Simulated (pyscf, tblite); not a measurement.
## Routes from HO–BH–OH (SMILES OBO) + H₂C=CH₂ (SMILES C=C)

Candidate steps break at most two bonds and form at most two. Each was searched with GFN2-xTB (tblite) first. Single points on ωB97X-D3(BJ)/def2-SVP structures (PySCF, gas phase). Energies: ωB97M-D3(BJ)/def2-TZVP, eV, from the separated reactants, singlet surface; ΔG‡ with ideal gas, 1 atm, RRHO with modes under 100 cm⁻¹ raised to 100, one conformer, R ln 2 for chiral ones without a mode under 150 cm⁻¹.

| products | type | ΔE‡ | ΔE | ΔG‡ 298 K | ΔG‡ 900 K | ν‡ (cm⁻¹) |
|---|---|---|---|---|---|---|
| H₃C–CH₂–B(OH)–OH | addition across a multiple bond or ene-type step | 1.56 | -1.54 | 2.08 | 3.05 | 693i |
| H₃C–CH₂–O–BH–OH | addition across a multiple bond or ene-type step | 2.31 | -0.74 | 2.65 | 3.53 | 1809i |

Candidates for which no direct saddle was found, with how the search ended (this doesn't prove that none exists):
- :HC–CH₂–OH + H₂B–OH: search ended on a saddle between other species

Plain bond fissions and candidates not yet searched are not listed, and one of them may be faster. Each barrier is that of the saddle found; lower ones may exist.
